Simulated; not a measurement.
Pulling the pair apart

The pair of Cl₂ (SMILES ClCl, atoms 1–2) and CH₃F (SMILES CF, atoms 3–7), both closed shells, in one local arrangement (a lower one may exist), relaxed at PBE0-D4/def2-TZVP:

| atom | x (Å) | y (Å) | z (Å) |
| --- | --- | --- | --- |
| Cl1 | -0.2792 | 0.0943 | -4.0554 |
| Cl2 | -0.1456 | -0.5021 | -2.1648 |
| C3 | 0.0869 | 0.1382 | 1.2764 |
| F4 | 0.0459 | -1.0573 | 0.5848 |
| H5 | 0.9621 | 0.7040 | 0.9521 |
| H6 | 0.1533 | -0.0785 | 2.3442 |
| H7 | -0.8235 | 0.7012 | 1.0626 |

CH₃F is shifted rigidly along the line between the mean atom positions of the two fragments (negative: closer). Counterpoise interaction energies in kcal/mol. Computed with an electronic-structure code (basis: def2-TZVPPD); correlated methods freeze the cores.

| shift (Å) | r2SCAN-D4 | PBE-D4 | MP2 |
| --- | --- | --- | --- |
| -0.28 | -2.20 | -1.80 | -0.94 |
| -0.14 | -2.53 | -2.25 | -1.66 |
| 0.00 | -2.50 | -2.34 | -1.91 |
| 0.14 | -2.30 | -2.23 | -1.90 |
| 0.34 | -1.93 | -1.95 | -1.71 |
| 0.70 | -1.28 | -1.37 | -1.22 |
| 1.41 | -0.56 | -0.62 | -0.58 |
| 2.81 | -0.15 | -0.15 | -0.17 |

Question: What does CCSD(T) give at these shifts? (An estimate is asked for; the value comes from the calculation.)

Answer: By the calculation: -0.54, -1.38, -1.71, -1.76, -1.61, -1.16, -0.55, -0.16 kcal/mol. For zero shift, CCSD(T) at an estimated basis limit (MP2 extrapolated from triple and quadruple zeta, plus CCSD(T) − MP2 in triple zeta) gives -2.01 kcal/mol. These are counterpoise interaction energies, counted from the two frozen fragments.

The T1 diagnostic stays at or below 0.011.

For scale, one of the runs: CCSD(T)/def2-TZVPPD, 230 basis functions, launched by `dft run in.yaml --threads 4 --pin off --events-out ev --progress --plain --max-ram 9574MiB`. Time: 26 s of wall clock on 4 CPU threads of an AMD EPYC 9R45; the host was shared. Peak host memory: 3.9 GiB.
